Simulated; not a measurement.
# Si₂PH₇: geometry optimisation

The task: find the minimum of Si₂PH₇ nearest to the start.

Program: an electronic-structure code. Level of theory: RKS PBE-D4/def2-SVP. These are calculated values, not measurements.

## (1) Where the work starts

10 atoms, charge 0, spin multiplicity 1.

Atoms are counted from 1 here; the program's logs count them from 0.

Bond lengths: Si1–P2 2.280 Å, Si1–H4 1.504 Å, Si1–H5 1.507 Å, Si1–H6 1.504 Å, P2–Si3 2.280 Å, P2–H7 1.444 Å, Si3–H8 1.504 Å, Si3–H9 1.504 Å, Si3–H10 1.507 Å. Angles: P2–Si1–H4 108.2°, P2–Si1–H5 114.1°, P2–Si1–H6 107.4°, H4–Si1–H5 109.0°, H4–Si1–H6 109.0°, H5–Si1–H6 108.9°, Si1–P2–Si3 96.2°, Si1–P2–H7 94.1°, Si3–P2–H7 94.1°, P2–Si3–H8 108.3°, P2–Si3–H9 107.4°, P2–Si3–H10 114.1°, H8–Si3–H9 109.0°, H8–Si3–H10 109.0°, H9–Si3–H10 108.9°.

Geometry (Å):

```
Si   -1.3140    0.7525   -0.7869
P    -0.4910   -1.2966   -0.2195
Si    1.2410   -0.5255    1.0468
H    -2.3327    0.5654   -1.8780
H    -0.2667    1.7294   -1.2544
H    -1.9965    1.3159    0.4292
H     0.3046   -1.4243   -1.4173
H     2.1566   -1.6811    1.3463
H     0.6620   -0.0123    2.3366
H     2.0366    0.5765    0.3971
```

## (2) Relaxation

The input, input.yaml:

```yaml
crystal:
  periodic: [false, false, false]
  atoms:
    - { symbol: Si, position_ang: [-1.313968, 0.75253, -0.786908] }
    - { symbol: P, position_ang: [-0.491013, -1.296574, -0.219497] }
    - { symbol: Si, position_ang: [1.241047, -0.525529, 1.046805] }
    - { symbol: H, position_ang: [-2.332742, 0.565405, -1.877959] }
    - { symbol: H, position_ang: [-0.26667, 1.729391, -1.254401] }
    - { symbol: H, position_ang: [-1.996523, 1.315899, 0.429209] }
    - { symbol: H, position_ang: [0.304629, -1.424303, -1.417261] }
    - { symbol: H, position_ang: [2.156649, -1.681059, 1.346345] }
    - { symbol: H, position_ang: [0.662004, -0.012307, 2.336587] }
    - { symbol: H, position_ang: [2.036598, 0.576549, 0.39707] }
basis:
  gaussian: { orbitals: def2-SVP }
hamiltonian:
  xc: pbe
  dispersion: d4
output:
  forces: true
relax:
  f_tol: 0.003
  max_steps: 120
```

Command:

```sh
dft run input.yaml --threads 1 --pin off --max-ram 2560MiB --backend cpu --events-out ev --progress --plain --runs-dir out
```

Standard output:

```text
Warning: RAYON_NUM_THREADS=1 ignored (pool sized by the plan → 1); use --threads N
The last accepted step is kept in <dir> (removed where the run ends without a failure and the disk answers)
Engine: dft, x86_64-unknown-linux-gnu
Functional definition: PBE
  parameter kappa = 0.804
  parameter beta = 0.06672455060314922
  exchange = pbe_x(kappa = kappa, mu = beta*pi^2/3)
  correlation = pbe_c(beta = beta)
1005 factors; their error is unknown
mean field evaluation 1: about -25136.1145 eV, gradient 1.5e1 eV
mean field evaluation 2: about -25137.0027 eV, gradient 6.8e0 eV
mean field evaluation 4: about -25137.1940 eV, gradient 6.1e-1 eV
mean field evaluation 8: about -25137.1250 eV, gradient 1.1e-1 eV
mean field evaluation 16: about -25137.1251 eV, gradient 9.1e-6 eV
mean field -25137.12505049 eV, -923.7723070502 hartree, gradient 9.1e-6 eV, S^2 0.000000; 0 other end points of the search recorded, 0 dependent functions left out
the calculation of the forces begins
reference -25137.12508696 eV, -923.7723083906 hartree; 25, 25 occupied and 64, 64 virtual orbitals, 1005 factors
relax step   1: F+E_penalty+E_count = -25137.36714984 eV  Δ(F+E_penalty+E_count) = +0.000e0 eV  max|allowed force component| = 2.298e-2 eV/Å  Δτ_max = 0.0000 Å  (24 SCF iters, accepted)
these checks for a lower state are left out or cut short: starts, cluster_reference, orbital_swaps, neighbouring_geometries, increment
1005 factors; their error is unknown
mean field -25137.12507297 eV, -923.7723078763 hartree, gradient 2.6e-5 eV, S^2 0.000000; 0 other end points of the search recorded, 0 dependent functions left out
the calculation of the forces begins
reference -25137.12510945 eV, -923.7723092168 hartree; 25, 25 occupied and 64, 64 virtual orbitals, 1005 factors
relax step   2: F+E_penalty+E_count = -25137.36719817 eV  Δ(F+E_penalty+E_count) = -4.833e-5 eV  max|allowed force component| = 7.051e-3 eV/Å  Δτ_max = 0.0034 Å  (20 SCF iters, accepted)
these checks for a lower state are left out or cut short: starts, cluster_reference, orbital_swaps, neighbouring_geometries, increment
1005 factors; their error is unknown
mean field -25137.12500355 eV, -923.7723053252 hartree, gradient 3.9e-5 eV, S^2 0.000000; 0 other end points of the search recorded, 0 dependent functions left out
the calculation of the forces begins
reference -25137.12504002 eV, -923.7723066654 hartree; 25, 25 occupied and 64, 64 virtual orbitals, 1005 factors
relax step   3: F+E_penalty+E_count = -25137.36721929 eV  Δ(F+E_penalty+E_count) = -2.112e-5 eV  max|allowed force component| = 4.601e-3 eV/Å  Δτ_max = 0.0017 Å  (17 SCF iters, accepted)
these checks for a lower state are left out or cut short: starts, cluster_reference, orbital_swaps, neighbouring_geometries, increment
1005 factors; their error is unknown
mean field -25137.12496237 eV, -923.7723038117 hartree, gradient 6.4e-5 eV, S^2 0.000000; 0 other end points of the search recorded, 0 dependent functions left out
the calculation of the forces begins
reference -25137.12499883 eV, -923.7723051518 hartree; 25, 25 occupied and 64, 64 virtual orbitals, 1005 factors
relax step   4: F+E_penalty+E_count = -25137.36722664 eV  Δ(F+E_penalty+E_count) = -7.355e-6 eV  max|allowed force component| = 3.736e-3 eV/Å  Δτ_max = 0.0013 Å  (17 SCF iters, accepted)
these checks for a lower state are left out or cut short: starts, cluster_reference, orbital_swaps, neighbouring_geometries, increment
1005 factors; their error is unknown
mean field evaluation 32: about -25137.1249 eV, gradient 7.3e-2 eV
mean field -25137.12490381 eV, -923.7723016596 hartree, gradient 1.5e-5 eV, S^2 0.000000; 0 other end points of the search recorded, 0 dependent functions left out
the calculation of the forces begins
reference -25137.12494026 eV, -923.7723029995 hartree; 25, 25 occupied and 64, 64 virtual orbitals, 1005 factors
relax step   5: F+E_penalty+E_count = -25137.36723495 eV  Δ(F+E_penalty+E_count) = -8.310e-6 eV  max|allowed force component| = 8.046e-4 eV/Å  Δτ_max = 0.0028 Å  (20 SCF iters, accepted)
1005 factors; their error is unknown
mean field -25137.12490381 eV, -923.7723016596 hartree, gradient 1.5e-5 eV, S^2 0.000000; 1 other end points of the search recorded, 0 dependent functions left out
the calculation of the forces begins
reference -25137.12494026 eV, -923.7723029995 hartree; 25, 25 occupied and 64, 64 virtual orbitals, 1005 factors
Total energy: -25137.36727141 eV, -923.7812085049 hartree
Atom 0 at    -1.312122     0.750802    -0.785804 Å, force    -0.000588    -0.000466     0.000324 eV/Å
Atom 1 at    -0.491090    -1.298344    -0.220659 Å, force    -0.000369     0.000398     0.000793 eV/Å
Atom 2 at     1.238820    -0.525273     1.045144 Å, force    -0.000458    -0.000517     0.000431 eV/Å
Atom 3 at    -2.331597     0.570748    -1.877089 Å, force     0.000179     0.000190     0.000159 eV/Å
Atom 4 at    -0.261899     1.725705    -1.250467 Å, force     0.000637     0.000367    -0.000206 eV/Å
Atom 5 at    -1.992237     1.313218     0.432033 Å, force     0.000225    -0.000319     0.000033 eV/Å
Atom 6 at     0.303336    -1.428129    -1.417921 Å, force     0.000380    -0.000404    -0.000805 eV/Å
Atom 7 at     2.158949    -1.676146     1.347643 Å, force    -0.000045     0.000305    -0.000030 eV/Å
Atom 8 at     0.657529    -0.011114     2.333455 Å, force    -0.000238    -0.000114    -0.000275 eV/Å
Atom 9 at     2.030320     0.578536     0.393656 Å, force     0.000278     0.000561    -0.000425 eV/Å
Dipole moment:     0.099738     0.088890    -0.077000 e Å
```

Wall time 28 s (1 thread of Intel Xeon at 2.50GHz (Skylake/Cascade Lake), shared host); peak memory 0.13 GiB.

The steps of the relaxation:

| step | energy from step 1 (eV) | largest force component (eV/Å) |
| --- | --- | --- |
| 1 | 0.0000 | 0.0230 |
| 2 | 0.0000 | 0.0071 |
| 3 | -0.0001 | 0.0046 |
| 4 | -0.0001 | 0.0037 |
| 5 | -0.0001 | 0.0008 |

Bonds that changed most:

| bond | before (Å) | after (Å) | change (Å) |
| --- | --- | --- | --- |
| P2–Si3 | 2.280 | 2.279 | -0.001 |
| Si1–P2 | 2.280 | 2.279 | -0.001 |
| P2–H7 | 1.444 | 1.443 | -0.001 |
| Si1–H4 | 1.504 | 1.504 | -0.000 |
| Si3–H8 | 1.504 | 1.504 | -0.000 |
| Si3–H10 | 1.507 | 1.506 | -0.000 |
| Si1–H5 | 1.507 | 1.506 | -0.000 |
| Si3–H9 | 1.504 | 1.504 | -0.000 |

## (3) Results

| quantity | value |
| --- | --- |
| energy gained | 0.0001 eV |
| root mean square move | 0.005 Å |
| dipole moment | 0.74 D |

In words: Bond lengths: Si1–P2 2.279 Å, Si1–H4 1.504 Å, Si1–H5 1.506 Å, Si1–H6 1.504 Å, P2–Si3 2.279 Å, P2–H7 1.443 Å, Si3–H8 1.504 Å, Si3–H9 1.504 Å, Si3–H10 1.506 Å. Angles: P2–Si1–H4 108.5°, P2–Si1–H5 114.0°, P2–Si1–H6 107.4°, H4–Si1–H5 109.0°, H4–Si1–H6 109.0°, H5–Si1–H6 108.8°, Si1–P2–Si3 96.1°, Si1–P2–H7 94.2°, Si3–P2–H7 94.2°, P2–Si3–H8 108.5°, P2–Si3–H9 107.4°, P2–Si3–H10 114.0°, H8–Si3–H9 109.0°, H8–Si3–H10 109.0°, H9–Si3–H10 108.8°. No frequencies were computed here.
